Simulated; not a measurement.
Reactions of C3H6N2, SMILES `NC1=NCC1`.

Computed with an electronic-structure code on PBE0-D4/def2-TZVP structures; ΔE is electronic, products minus reactants. CBS: MP2 limit from def2 TZ/QZ plus the TZ coupled-cluster correction, frozen cores. This one scheme is used for every species, atoms too. DFT in def2-TZVPP. No spin–orbit coupling; open shells (•) take unrestricted orbitals. Spin–orbit coupling would lower the free atoms: a little for C. One conformer a species, not always the lowest.

```tsv
reaction	CCSD(T)/CBS(def2) (kcal/mol)
`NC1=NCC1` + HCl → `ClC1=NCC1` + NH₃	7.1
`NC1=NCC1` → `C=NC(C)=N`	-1.8
`NC1=NCC1` + H₂ → `C1=NCC1` + NH₃	?
`NC1=NCC1` → `CNC1C=N1`	31.4
`NC1=NCC1` → 3 C• + 6 H• + 2 N•	?
`NC1=NCC1` → `C#CNCN`	28.0
```

Q: Fill in the missing values. (Best estimate.)

A: The calculation gave: `NC1=NCC1` + H₂ → `C1=NCC1` + NH₃: -5.8 kcal/mol; `NC1=NCC1` → 3 C• + 6 H• + 2 N•: +1058.1 kcal/mol.

Largest T1 diagnostic: 0.013, for `C=NC(C)=N`.

Wall times of runs on species here: CCSD(T)/def2-TZVPP single point (9 runs), 0.1 s to 2.9 min each. They ran on 2 to 4 threads of various AMD EPYC, Arm Neoverse and Intel Xeon processors (where recorded). Some shared hosts; development build.
